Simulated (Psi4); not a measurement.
# CH2F2 (difluoromethane): a chain of runs, part 2 of 3

Psi4 1.11. The steps go on from the part before.

## (4) The doublet cation: a structure relaxation at U-wB97X-D/def2-SVPD (density fitting) (run 3)

Input file input.inp:

```
memory 1.6 GB

molecule {
  1 2
  F     -1.074546     0.191424     0.698665
  C      0.010108    -0.016902    -0.082924
  F      1.091742    -0.179409     0.713597
  H     -0.143615    -0.938336    -0.662842
  H      0.166192     0.869369    -0.714701
  units angstrom
  symmetry c1
}

set globals {
  basis def2-SVPD
  reference uks
  geom_maxiter 50
}

e, wfn = optimize('wb97x-d', return_wfn=True)
```

Launch:

```bash
$ psi4 -n 1 input.inp input.out
```

input.out:

```text
Psi4 1.11 release

gradient() will perform analytic gradient computation.

   => Loading Basis Set <=

    Name: DEF2-SVPD
    Role: ORBITAL
    Keyword: BASIS

   => WB97X-D: Empirical Dispersion <=

    Chai and Head-Gordon Dispersion Correction

        s6 =       1.000000

         ---------------------------------------------------------
                                   SCF
                              UKS Reference
                        1 Threads,   1525 MiB Core
         ---------------------------------------------------------

  ==> Geometry <==

    Molecular point group: c1
    Full point group: C1

    Geometry (in Angstrom), charge = 1, multiplicity = 2:

       Center              X                  Y                   Z               Mass
    ------------   -----------------  -----------------  -----------------  -----------------
         F           -1.083596643619     0.192271198115     0.228636967758    18.998403162730
         C            0.001057356381    -0.016054801885    -0.552952032242    12.000000000000
         F            1.082691356381    -0.178561801885     0.243568967758    18.998403162730
         H           -0.152665643619    -0.937488801885    -1.132870032242     1.007825032230
         H            0.157141356381     0.870216198115    -1.184729032242     1.007825032230

  Running in c1 symmetry.

  Rotational constants: A =      1.65313  B =      0.35428  C =      0.30996 [cm^-1]
  Rotational constants: A =  49559.44083  B =  10621.06312  C =   9292.21852 [MHz]
  Nuclear repulsion =   77.333716922986525

  Charge       = 1
  Multiplicity = 2
  Electrons    = 25
  Nalpha       = 13
  Nbeta        = 12

  ==> Algorithm <==

  SCF Algorithm Type is DF.
  DIIS enabled.
  MOM disabled.
  Fractional occupation disabled.
  Guess Type is SAD.
  Energy threshold   = 1.00e-08
  Density threshold  = 1.00e-08
  Integral threshold = 1.00e-12

  ==> Primary Basis <==

  Basis Set: DEF2-SVPD
    Blend: DEF2-SVPD
    Number of shells: 34
    Number of basis functions: 82
    Number of Cartesian functions: 88
    Spherical Harmonics?: true
    Max angular momentum: 2

  ==> DFT Potential <==

   => LibXC <=

    Version 7.1.2

   => Composite Functional: WB97X-D <=

    wB97X-D Hyb-GGA Exchange-Correlation Functional

    Deriv               =              1
    GGA                 =           TRUE
    Meta                =          FALSE

    Exchange Hybrid     =           TRUE
    MP2 Hybrid          =          FALSE

   => Exchange-Correlation Functionals <=

    1.0000   wB97X-D range-separated functional

   => Exact (HF) Exchange <=

    0.7780            HF,LR [omega = 0.2000]
    0.2220               HF

   => LibXC Density Thresholds  <==

    XC_HYB_GGA_XC_WB97X_D:  1.00E-14

   => Molecular Quadrature <=

    Radial Scheme          =       TREUTLER
    Pruning Scheme         =           NONE
    Nuclear Scheme         =       TREUTLER

    Blocking Scheme        =         OCTREE
    BS radius alpha        =              1
    Pruning alpha          =              1
    Radial Points          =             75
    Spherical Points       =            302
    Total Points           =         109862
    Total Blocks           =            877
    Max Points             =            256
    Max Functions          =             81
    Weights Tolerance      =       1.00E-15

   => Loading Basis Set <=

    Name: (DEF2-SVPD AUX)
    Role: JKFIT
    Keyword: DF_BASIS_SCF

  ==> Integral Setup <==

  DFHelper Memory: AOs need 0.042 GiB; user supplied 0.868 GiB.
  SCF_SUBTYPE=INCORE selected. In-core MEM_DF algorithm will be used.
  Using in-core AOs.

  ==> MemDFJK: Density-Fitted J/K Matrices <==

    J tasked:                   Yes
    K tasked:                   Yes
    wK tasked:                  Yes
    Omega:                2.000E-01
    Memory [MiB]:               888
    Algorithm:                 Core
    Schwarz Cutoff:           1E-12
    Mask sparsity (%):       0.0297
    Fitting Condition:        1E-10

   => Auxiliary Basis Set <=

  Basis Set: (DEF2-SVPD AUX)
    Blend: DEF2-UNIVERSAL-JKFIT
    Number of shells: 87
    Number of basis functions: 265
    Number of Cartesian functions: 315
    Spherical Harmonics?: true
    Max angular momentum: 4

  Cached 100.0% of DFT collocation blocks in 0.250 [GiB].

  Minimum eigenvalue in the overlap matrix is 6.4939806300E-04.
  Reciprocal condition number of the overlap matrix is 8.5600777881E-05.
    Using symmetric orthogonalization.

  ==> Pre-Iterations <==

  SCF Guess: Superposition of Atomic Densities via on-the-fly atomic UHF (no occupation information).

   -------------------------
    Irrep   Nso     Nmo
   -------------------------
     A         82      82
   -------------------------
    Total      82      82
   -------------------------

  ==> Iterations <==

                           Total Energy        Delta E     RMS |[F,P]|

[... 5 lines left out ...]
   @DF-UKS iter   5:  -238.26954555923260   -8.40180e-05   3.25759e-05 DIIS
[... 6 lines left out ...]
   @DF-UKS iter  12:  -238.26955790720558   -1.51203e-11   8.29704e-09 DIIS
[... 50 lines left out ...]
    Final Occupation by Irrep:
[... 15 lines left out ...]
    VV10 Nonlocal Energy =                  0.0000000000000000
[... 151 lines left out ...]
	Measures of convergence in internal coordinates in au.
[... 131 lines left out ...]
   @DF-UKS iter   2:  -238.28129381703530   -5.38551e-04   3.05512e-04 ADIIS/DIIS
[... 6 lines left out ...]
   @DF-UKS iter   9:  -238.28158420689158   -1.10930e-10   1.42652e-07 DIIS
[... 14 lines left out ...]
   @S   Expected:                5.000000000E-01
[... 16 lines left out ...]
    DFT Exchange-Correlation Energy =     -18.7563931653857168
[... 71 lines left out ...]
    Weights Tolerance      =       1.00E-15
[... 148 lines left out ...]
   @DF-UKS iter   0:  -238.31555619944282   -2.38316e+02   1.98075e-03
[... 6 lines left out ...]
   @DF-UKS iter   7:  -238.28681748170854   -6.80114e-08   3.75607e-07 DIIS
[... 14 lines left out ...]
   @S^2 Expected:                7.500000000E-01
[... 16 lines left out ...]
    One-Electron Energy =                -480.9106509987639129
[... 29 lines left out ...]
 Dipole Y            :          0.0348565           -0.0778984           -0.0430419
[... 170 lines left out ...]
    Weights Tolerance      =       1.00E-15
[... 26 lines left out ...]
   @DF-UKS iter   5:  -238.28942610668827   -1.74132e-06   4.20794e-06 DIIS
[... 14 lines left out ...]
   @Spin Contamination Metric:   3.382153544E-03
[... 16 lines left out ...]
    Nuclear Repulsion Energy =             79.9010282779019434
[... 29 lines left out ...]
 Dipole X            :         -0.0023879            0.0053792            0.0029913
[... 101 lines left out ...]
	  Convergence Criteria     1.00e-06 *    3.00e-04 *             o    1.20e-03 *             o
[... 95 lines left out ...]
   @DF-UKS iter   4:  -238.28993709178991   -7.26770e-06   1.11476e-05 DIIS
[... 6 lines left out ...]
   @DF-UKS iter  11:  -238.28993892161157   -5.96856e-13   8.07000e-10 DIIS
[... 15 lines left out ...]
    Final Occupation by Irrep:
[... 15 lines left out ...]
    VV10 Nonlocal Energy =                  0.0000000000000000
[... 119 lines left out ...]
	Measures of convergence in internal coordinates in au.
[... 100 lines left out ...]
   @DF-UKS iter   2:  -238.28990174143476   -6.65222e-05   5.98808e-05 DIIS
[... 6 lines left out ...]
   @DF-UKS iter   9:  -238.28992318587805   -4.71800e-12   4.05679e-08 DIIS
[... 14 lines left out ...]
   @S   Observed:                5.000000000E-01
[... 16 lines left out ...]
    Empirical Dispersion Energy =          -0.0003787121272445
[... 118 lines left out ...]
	                                 ==> Convergence Check <==
[... 101 lines left out ...]
   @DF-UKS iter   1:  -238.28982896875027    1.52220e-02   1.04820e-04 ADIIS/DIIS
[... 6 lines left out ...]
   @DF-UKS iter   8:  -238.28991806594979   -1.05786e-10   3.22895e-08 DIIS
[... 14 lines left out ...]
   @S   Expected:                5.000000000E-01
[... 16 lines left out ...]
    DFT Exchange-Correlation Energy =     -18.7806645595304182
[... 71 lines left out ...]
    Weights Tolerance      =       1.00E-15
[... 148 lines left out ...]
   @DF-UKS iter   0:  -238.28274713105588   -2.38283e+02   2.66879e-04
[... 6 lines left out ...]
   @DF-UKS iter   7:  -238.29010080498000   -3.72125e-10   3.78932e-08 DIIS
[... 14 lines left out ...]
   @S^2 Observed:                7.529639680E-01
[... 16 lines left out ...]
    Two-Electron Energy =                 180.7404174689559397
[... 29 lines left out ...]
 Dipole Z            :          1.2672337           -2.8689753           -1.6017416
[... 189 lines left out ...]
                           Total Energy        Delta E     RMS |[F,P]|
[... 7 lines left out ...]
   @DF-UKS iter   6:  -238.29013122064120   -1.46508e-08   1.86101e-07 DIIS
[... 14 lines left out ...]
   @S^2 Observed:                7.530523082E-01
[... 16 lines left out ...]
    Two-Electron Energy =                 180.7536332868766635
[... 29 lines left out ...]
 Dipole Z            :          1.2596563           -2.8584890           -1.5988328
[... 189 lines left out ...]
                           Total Energy        Delta E     RMS |[F,P]|
[... 7 lines left out ...]
   @DF-UKS iter   6:  -238.29013482660719   -6.50857e-10   4.08963e-08 DIIS
[... 14 lines left out ...]
   @S   Observed:                5.000000000E-01
[... 36 lines left out ...]
    Final Occupation by Irrep:
              A
    DOCC [    12 ]
    SOCC [     1 ]
    NA   [    13 ]
    NB   [    12 ]

  @DF-UKS Final Energy:  -238.29013482662762

   => Energetics <=

    Nuclear Repulsion Energy =             79.8765049143200514
    One-Electron Energy =                -480.1406262404798895
    Two-Electron Energy =                 180.7527541697455149
    DFT Exchange-Correlation Energy =     -18.7783928144719177
    Empirical Dispersion Energy =          -0.0003748557413773
    VV10 Nonlocal Energy =                  0.0000000000000000
    Total Energy =                       -238.2901348266276216

  UHF NO Occupations:
  HONO-2 :   11  A 1.9995143
  HONO-1 :   12  A 1.9993109
  HONO-0 :   13  A 1.0000000
  LUNO+0 :   14  A 0.0006891
  LUNO+1 :   15  A 0.0004857
  LUNO+2 :   16  A 0.0002736
  LUNO+3 :   17  A 0.0000246

Computation Completed

Properties will be evaluated at   0.000000,   0.000000,   0.000000 [a0]

Properties computed using the SCF density matrix

 Multipole Moments:

 ------------------------------------------------------------------------------------
     Multipole            Electronic (a.u.)      Nuclear  (a.u.)        Total (a.u.)
 ------------------------------------------------------------------------------------

 L = 1.  Multiply by 2.5417464519 to convert [e a0] to [Debye]
 Dipole X            :         -0.0024294            0.0055107            0.0030812
 Dipole Y            :          0.0365930           -0.0829924           -0.0463994
 Dipole Z            :          1.2608106           -2.8595129           -1.5987024
 Magnitude           :                                                    1.5993785

 ------------------------------------------------------------------------------------

	total time  =          3 seconds =       0.05 minutes

         ------------------------------------------------------------
                                   SCF GRAD
         ------------------------------------------------------------

  ==> Geometry <==

    Molecular point group: c1
    Full point group: C1

    Geometry (in Angstrom), charge = 1, multiplicity = 2:

       Center              X                  Y                   Z               Mass
    ------------   -----------------  -----------------  -----------------  -----------------
         F           -1.065564745797     0.188527675300     0.205949842595    18.998403162730
         C            0.000877142141    -0.013214115115    -0.455251910673    12.000000000000
         F            1.064742764153    -0.176145936181     0.220639255937    18.998403162730
         H           -0.134073711919    -0.835082691645    -1.287620527965     1.007825032230
         H            0.139124819808     0.759014041033    -1.333358973631     1.007825032230

  Nuclear repulsion =   79.876504914320051

   => Molecular Quadrature <=

    Radial Scheme          =       TREUTLER
    Pruning Scheme         =           NONE
    Nuclear Scheme         =       TREUTLER

    Blocking Scheme        =         OCTREE
    BS radius alpha        =              1
    Pruning alpha          =              1
    Radial Points          =             75
    Spherical Points       =            302
    Total Points           =         109885
    Total Blocks           =            875
    Max Points             =            256
    Max Functions          =             81
    Weights Tolerance      =       1.00E-15

  -Total Gradient:
     Atom            X                  Y                   Z
    ------   -----------------  -----------------  -----------------
       1        0.000002773780     0.000000368761     0.000026114388
       2       -0.000000046890    -0.000000984654    -0.000021248895
       3       -0.000002819413     0.000001326435     0.000026082122
       4        0.000002441722     0.000017337425     0.000076358858
       5       -0.000002705347    -0.000012697573     0.000077167470

	total time  =          1 seconds =       0.02 minutes

    			-----------------------------------------

    			 OPTKING 3.0: for geometry optimizations

    			        with contributions from

    			-----------------------------------------

	                            ===> Fragment 1 <==

	 Z (Atomic Numbers)          Masses                          Geom
	       9.000000            18.998403         -2.01362554  0.35626567  0.38918880
	       6.000000            12.000000          0.00165756 -0.02497106 -0.86030143
	       9.000000            18.998403          2.01207222 -0.33286758  0.41694777
	       1.000000             1.007825         -0.25336260 -1.57807758 -2.43325015
	       1.000000             1.007825          0.26290781  1.43432866 -2.51968329

	 - Coordinate -           - BOHR/RAD -       - ANG/DEG -
	 R(1,2)           =         2.401652           1.270900
	 R(2,3)           =         2.401652           1.270900
	 R(2,4)           =         2.225161           1.177505
[... 18 lines of this table left out ...]
	 O(5,2,3,4)       =         1.165081          66.754237

	        --- Internal Coordinate Step in ANG or DEG, aJ/ANG or AJ/DEG ---
	-------------------------------------------------------------------------------
	           Coordinate      Previous         Force          Change          New
	           ----------      --------        ------          ------        ------
	               R(1,2)       1.27090        0.00007       -0.00001       1.27089
	               R(2,3)       1.27090        0.00007       -0.00001       1.27089
	               R(2,4)       1.17750        0.00033        0.00011       1.17761
[... 18 lines of this table left out ...]
	           O(5,2,3,4)      66.75424       -0.00000        0.00121      66.75545
	-------------------------------------------------------------------------------

	                                 ==> Convergence Check <==

	Measures of convergence in internal coordinates in au.

	Criteria marked as inactive (o), active & met (*), and active & unmet ( ).

	----------------------------------------------------------------------------------------------
	   Step    Total Energy     Delta E     Max Force     RMS Force      Max Disp      RMS Disp
	----------------------------------------------------------------------------------------------
	  Convergence Criteria     1.00e-06 *    3.00e-04 *             o    1.20e-03 *             o
	----------------------------------------------------------------------------------------------
	    10    -238.29013483   -3.61e-06      3.95e-05 *    1.36e-05 o    4.25e-04 *    1.50e-04 o  ~
	----------------------------------------------------------------------------------------------

Next Geometry in Ang
	Fragment 1 (Ang)

	    F  -1.0655543664   0.1885286855   0.2060497871
	    C   0.0008769982  -0.0132110061  -0.4551512361
	    F   1.0647319691  -0.1761413012   0.2207390620
	    H  -0.1340553455  -0.8349815331  -1.2877737244
	    H   0.1391070130   0.7589041283  -1.3335062023

    Final optimized geometry and variables:
    Molecular point group: c1
    Full point group: C1

    Geometry (in Angstrom), charge = 1, multiplicity = 2:

    F           -1.065564745797     0.188527675300     0.205949842595
    C            0.000877142141    -0.013214115115    -0.455251910673
    F            1.064742764153    -0.176145936181     0.220639255937
    H           -0.134073711919    -0.835082691645    -1.287620527965
    H            0.139124819808     0.759014041033    -1.333358973631

    Psi4 run time: 0:00:45.32

[set-up sections that repeat, and orbital energies of the middle runs, are left out above]
```

Standard output:

```text
Optimizer: Optimization complete!
```

Run time: 46 s. Hardware: 1 thread of Intel Xeon 6975P-C (Granite Rapids), shared host; peak memory 0.54 GiB.

The path in brief:

```csv
step,energy from the first frame kept (eV),largest force (eV/Å)
0,0.0000,6.4957
1,-0.3273,3.2419
2,-0.4697,0.6178
3,-0.5406,0.3332
4,-0.5546,0.4853
5,-0.5542,0.2373
6,-0.5540,0.3665
7,-0.5590,0.1780
8,-0.5598,0.0199
9,-0.5599,0.0040
```

After the run. Bond lengths: F1–C2 1.271 Å, C2–F3 1.271 Å, C2–H4 1.178 Å, C2–H5 1.178 Å. Angles: F1–C2–F3 116.5°, F1–C2–H4 112.5°, F1–C2–H5 112.5°, F3–C2–H4 112.5°, F3–C2–H5 112.5°, H4–C2–H5 86.8°.

## (5) The doublet anion: the energy at U-wB97X-D/def2-SVPD (density fitting) (run 4)

Input file ch2f2.py:

```python
import psi4

psi4.set_memory('1600 MB')
psi4.set_num_threads(1)
psi4.core.set_output_file('output.dat', False)

m = psi4.geometry("""
-1 2
F     -2.03059765     0.36173893     1.32028550
C      0.01910135    -0.03194015    -0.15670365
F      2.06309338    -0.33903387     1.34850289
H     -0.27139302    -1.77319805    -1.25258984
H      0.31405736     1.64286931    -1.35058915
units bohr
symmetry c1
""")

psi4.set_options({
    'reference': 'uks',
})

E = psi4.energy("wb97x-d/def2-SVPD")
print('E =', round(E, 9))
```

Launch:

```bash
$ python ch2f2.py
```

output.dat (excerpt; [...] marks lines left out):

```text
[...]
  Running in c1 symmetry.
[...]
  Nuclear repulsion =   77.333716982928891
[...]
  Multiplicity = 2
[...]
  Nalpha       = 14
  Nbeta        = 13
[...]
    Number of basis functions: 82
[...]
   @DF-UKS iter   1:  -238.43233848056843   -7.55182e-02   6.67575e-03 DIIS/ADIIS
[...]
   @DF-UKS iter  14:  -238.61793877429562   -5.04256e-08   2.29289e-07 DIIS
[...]
   @S^2 Observed:                7.508422795E-01
[...]
  @DF-UKS Final Energy:  -238.61793877429562
   => Energetics <=
    Nuclear Repulsion Energy =             77.3337169829288911
    One-Electron Energy =                -489.3772141310101915
    Two-Electron Energy =                 192.4799009876382172
    DFT Exchange-Correlation Energy =     -19.0539490410443300
    Empirical Dispersion Energy =          -0.0003935728082140
    VV10 Nonlocal Energy =                  0.0000000000000000
    Total Energy =                       -238.6179387742956237
[...]
```

On the terminal:

```text
E = -238.617938774
```

Run time: 6.6 s. Hardware: 1 thread of Intel Xeon 6975P-C (Granite Rapids), shared host; peak memory 0.49 GiB.

(Part 2 of 3 ends here.)
